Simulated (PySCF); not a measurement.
An unknown is described by computed data only.

Formula: C5H6O.

| Property | Result |
| --- | --- |
| 13C NMR | chemical shifts (computed TMS as zero) by class: 236.9 (1 C), 207.4 (1 C), 103.3 (1 C), 82.9 (1 C), 29.6 (1 C) ppm [GIAO PBE0/pcSseg-2] |
| 1H NMR | chemical shifts (computed TMS as zero) by class: 5.97 (1 H), 5.35 (2 H), 2.27 (3 H) ppm [GIAO PBE0/pcSseg-2] |
| Couplings | largest of the computed one-bond spin–spin couplings (means over like bonds): 13C–1H +179.6, 13C–1H +178.5 (×2), 13C–1H +133.1 (×3), 13C–13C +103.2, 13C–13C +98.3, 13C–13C +55.1, 13C–13C +45.0, 17O–13C +33.3 Hz [B3LYP/pcJ-2, spin–dipole term left out] |
| Dipole | 3.71 D [PBE0/pcSseg-2] |
| Rotational structure | rotational constants A, B, C: 8.554, 2.238, 1.816 GHz [PBE0-D3(BJ)/def2-TZVP] |
| NMR, other nuclei | isotropic shieldings of nuclei other than C and H, by class: -355 (1 O) ppm [GIAO PBE0/pcSseg-2] |

The electronic properties come from PySCF, for the isolated species, density fitting. Levels stand in brackets. Geometry: PBE0-D3(BJ)/def2-TZVP, one conformer, isolated molecule. Each NMR value is the plain mean over a class of atoms that symmetry, rotation or inversion makes alike.

Task: Propose a structure and show how it fits.

Result: Numbering: `[CH2:1]=[C:2]=[CH:3][C:4]([CH3:5])=[O:6]`. Its formula, C5H6O, gives 3 degrees of unsaturation: 0 rings and 3 π bonds in the structure found. 5 carbons fall into 5 classes; from least to most shielded: central carbon of cumulated double bonds [C2] (236.9 ppm), ketone carbonyl carbon [C4] (207.4 ppm), outer carbon of cumulated double bonds [C3] (103.3 ppm), outer carbon of cumulated double bonds [C1] (82.9 ppm), methyl carbon next to a carbonyl [C5] (29.6 ppm). Hydrogen classes from least to most shielded: 1 H on an outer carbon of cumulated double bonds, C3 (5.97 ppm), 2 H on an outer carbon of cumulated double bonds, C1 (5.35 ppm), 3 H on a methyl carbon next to a carbonyl, C5 (2.27 ppm, a mean of values up to 0.5 ppm apart in this geometry). The other shieldings belong to: -355 ppm, ketone oxygen [O6]. The couplings run between: +179.6 Hz, outer carbon of cumulated double bonds [C3] and its hydrogen; +178.5 Hz, outer carbon of cumulated double bonds [C1] and its hydrogen (with 1 like pair); +133.1 Hz, methyl carbon next to a carbonyl [C5] and its hydrogen (with 2 like pairs); +103.2 Hz, outer carbon of cumulated double bonds [C1] and central carbon of cumulated double bonds [C2]; +98.3 Hz, central carbon of cumulated double bonds [C2] and outer carbon of cumulated double bonds [C3]; +55.1 Hz, outer carbon of cumulated double bonds [C3] and ketone carbonyl carbon [C4]; +45.0 Hz, ketone carbonyl carbon [C4] and methyl carbon next to a carbonyl [C5]; +33.3 Hz, ketone oxygen [O6] and ketone carbonyl carbon [C4]. The optimised geometry has point group Cs and is an asymmetric top. Structure: `C=C=CC(C)=O`. Computed isomers that give other values at the same levels: `Cc1ccco1` (rotational constant A: 8.915 GHz; this holds for the one conformer computed); `Cc1ccoc1` (rotational constant A: 9.015 GHz; this holds for the one conformer computed); `CC#CC(C)=O` (rotational constant A: 9.686 GHz; this holds for the one conformer computed). The assignments are read from this structure; whether some other isomer fits the data as well wasn't checked.

Conformer computed: `[CH2:1]=[C:2]=[CH:3][C:4]([CH3:5])=[O:6]`: C2–C3–C4–C5 0°.

Wall-clock times with 12 atoms in the input: PBE0/pcSseg-2 NMR shielding, 1.7 min on 2 threads; PBE0-D3(BJ)/def2-TZVP geometry optimisation (4 runs), 1.8 to 6.1 min each on 1 to 2 threads; B3LYP/pcJ-2 indirect spin-spin coupling, 2.9 min on 2 threads. They ran on various Arm Neoverse and Intel Xeon processors. Each time covers all that its run computed. The hosts were shared with other jobs, which can slow a run.
